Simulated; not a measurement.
**Data sheet: CsH (DFT)**

CsH:
```xyz
2
Lattice="0.0000 3.1905 3.1905 3.1905 0.0000 3.1905 3.1905 3.1905 0.0000" Properties=species:S:1:pos:R:3 pbc="T T T"
Cs     0.0000     0.0000     0.0000
H      3.1905     3.1905     3.1905
```

Space group Fm-3m (No. 225), rock salt; conventional cell a = 6.3809 Å, b = 6.3809 Å, c = 6.3809 Å, α = 90.00°, β = 90.00°, γ = 90.00°.

Method: DFT-r²SCAN with PAW potentials. Geometry: relaxed at this level of theory. Other levels are named where they apply.

### Cell and energy

```json
{
 "volume_per_atom": "32.48 Å³",
 "density": "3.42 g/cm³",
 "Formation energy from the elements (no fitted shifts)": "-0.26 eV/atom"
}
```

### Electronic structure

```json
{
  "band_gap": "2.68 eV (direct)",
  "valence_band_maximum": "at L",
  "conduction_band_minimum": "at L (4 equivalent valleys)",
  "electron_effective_mass": "0.41, 0.51, 0.51 mₑ (principal values)",
  "Electron effective mass with spin–orbit coupling": "0.41, 0.51, 0.51 mₑ (principal values)",
  "hole_effective_mass": "0.56, 0.91, 0.91 mₑ (principal values)",
  "Hole effective mass with spin–orbit coupling": "0.57, 0.91, 0.91 mₑ (principal values)",
  "HSE06 gap on the r²SCAN cell": "3.26 eV",
  "Gap with spin–orbit coupling": "2.68 eV"
}
```

### Mechanics

```json
{
 "Bulk modulus (Birch–Murnaghan fit)": "9.7 GPa",
 "Pressure derivative B′": "3.8",
 "Elastic constants (relaxed ions, GPa)": "C11 = 24.5, C12 = 2.2, C44 = 4.6",
 "mechanical_stability": "stable (all eigenvalues of C positive)",
 "hill_bulk_and_shear_moduli": "9.6 and 6.6 GPa",
 "Young's modulus": "16.2 GPa",
 "Poisson's ratio": "0.22",
 "debye_temperature_from_the_elastic_constants": "144 K"
}
```

### Dielectric response

```json
{
 "Electronic dielectric constant ε∞ (DFPT)": "2.86",
 "Static dielectric constant ε0 (ions relaxed, cell fixed)": "8.65",
 "Born charges (a third of the trace)": "Cs +1.11, H -1.11 e"
}
```

### Phonons

```json
{
  "Highest zone-centre frequency (without LO–TO term)": "402 cm^-1",
  "zone_centre_stability": "no imaginary mode at Γ",
  "dynamical_stability_on_the_path": "stable (no imaginary branch)",
  "zero_point_energy": "51.9 meV/atom",
  "Vibrational entropy at 300 K": "36.7 J/(K·mol of atoms)"
}
```

### Charges

```json
{
  "bader_charges": "Cs +0.77, H -0.77 e"
}
```

Measured values beside these (the calculation is for a static lattice, so differences also hold thermal and zero-point effects unless the basis says static lattice):

```tsv
quantity	measured	r²SCAN	basis and source
ΔH_f (eV/atom)	-0.28	-0.26	room temperature; 298 K; as given in CRC Handbook of Chemistry and Physics, Standard Thermodynamic Properties of Chemical Substances
```

The workflow started from a Materials Project entry (that database holds measured and hypothetical structures alike); the Crystallography Open Database files this formula in space group No. 225, but the cells were not matched. Its standing as an ambient phase is unchecked. Symmetry was held in the r²SCAN relaxation. The references are the lowest solids computed at this level, not always the standard phases (solids in place of the gases). Spin–orbit coupling is left out wherever it is not named.

Potentials: the later of the program's two PAW sets.
